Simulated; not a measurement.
Start from `Clc1ccco1` and change one atom or group to get `Cc1ccco1`.

PBE0-D4/def2-TZVP geometries, multiplicity 1.

```csv
property,`Clc1ccco1`
size of the dipole moment (PBE/def2-TZVPP) / D,1.40
HOMO–LUMO gap (PBE/def2-TZVPP) / eV,4.62
HOMO–LUMO gap (B3LYP/def2-TZVPP) / eV,6.17
HOMO energy (B3LYP/def2-TZVPP) / eV,-6.41
HOMO energy (ωB97M-V/def2-TZVPP) / eV,-8.73
LUMO energy (PBE0/def2-TZVPP) / eV,-0.01
```

Task: Give the same properties after the change, and the shifts. (An estimate is asked.)

Result: the program gave:
```json
{"property": "size of the dipole moment (PBE/def2-TZVPP) / D", "`Cc1ccco1`": "0.56", "shift": "-0.84"}
{"property": "HOMO–LUMO gap (PBE/def2-TZVPP) / eV", "`Cc1ccco1`": "4.77", "shift": "0.15"}
{"property": "HOMO–LUMO gap (B3LYP/def2-TZVPP) / eV", "`Cc1ccco1`": "6.31", "shift": "0.14"}
{"property": "HOMO energy (B3LYP/def2-TZVPP) / eV", "`Cc1ccco1`": "-6.11", "shift": "0.30"}
{"property": "HOMO energy (ωB97M-V/def2-TZVPP) / eV", "`Cc1ccco1`": "-8.45", "shift": "0.28"}
{"property": "LUMO energy (PBE0/def2-TZVPP) / eV", "`Cc1ccco1`": "0.45", "shift": "0.46"}
```

With PBE0 the HOMO rises by 0.32 eV and the LUMO rises by 0.46 eV, so the gap widens by about 0.14 eV. PBE moves the HOMO by 0.29 eV and ωB97M-V by 0.28 eV. The zero-point energy changes by 97.0 kJ/mol with +9 modes. Dipoles are sizes alone; their direction can turn.

Positive LUMOs are unbound, so they and the gaps depend on the basis.

B3LYP here is the variant with VWN-RPA as its local correlation; programs differ in this.

Wall-clock times of runs on species here (9 to 12 atoms): PBE0-D4/def2-TZVPP single point (2 runs), 2.9 to 4 s each on 2 to 4 threads; PBE0-D4/def2-TZVP vibrational analysis (2 runs), 82 s to 2.3 min each on 2 to 4 threads, plus one NVIDIA H100 GPU for one of the runs. They ran on AMD EPYC 7R13 or Arm Neoverse V2. The hosts and some GPUs were shared with other jobs. The program was a development build.
